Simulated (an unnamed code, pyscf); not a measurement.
H₃C–F (SMILES CF) + H• (SMILES [H]) -> H₃C–F (SMILES CF) + H• (SMILES [H]), a substitution at C on the doublet surface: C–H broken, C–H formed. PySCF, gas phase, ωB97X-D3(BJ)/def2-SVP geometries. Wave-function energies: unnamed code, frozen core, RHF or UHF references. In kJ/mol, from the separated reactants.

Cost: rough CPU time of the saddle's run relative to CCSD(T)/cc-pV(D+d)Z, from one job on a shared machine, with the HF step and its search for lower states.

```tsv
level	barrier	reaction energy	cost
PBE/def2-TZVP	139.86	0.00	–
ωB97M-D3(BJ)/def2-TZVP	175.69	0.00	–
CCSD(T)/cc-pV(D+d)Z	196.91	0.00	1
CCSDT(Q)/cc-pV(D+d)Z	?	0.00	67
CCSD(T)/cc-pV(T+d)Z	188.01	0.00	12
CCSD(T)/cc-pV(Q+d)Z	?	0.00	–
```

Some entries are withheld; supply them.


- CCSDT(Q)/cc-pV(D+d)Z, barrier: 195.86
- CCSD(T)/cc-pV(Q+d)Z, barrier: 185.03

In cc-pV(D+d)Z, going from CCSD(T) to CCSDT(Q) shifts the barrier by -1.05 and the reaction energy by 0.00 kJ/mol. With HF in the quadruple-zeta basis and the correlation energy extrapolated as X⁻³ from X = 3, 4, CCSD(T) gives 182.86 and 0.00; adding the double-zeta shift gives ΔE‡ = 181.81 and ΔE = 0.00 kJ/mol, without core correlation, relativity or geometry relaxation at these levels. The same reactants have a lower exit, to •H₂C–F + H₂ (barrier +49.64 kJ/mol at ωB97M-D3(BJ), against +175.69 kJ/mol here). One saddle was located; it need not be the lowest between these sides. The angle at the attacked C is 175°.
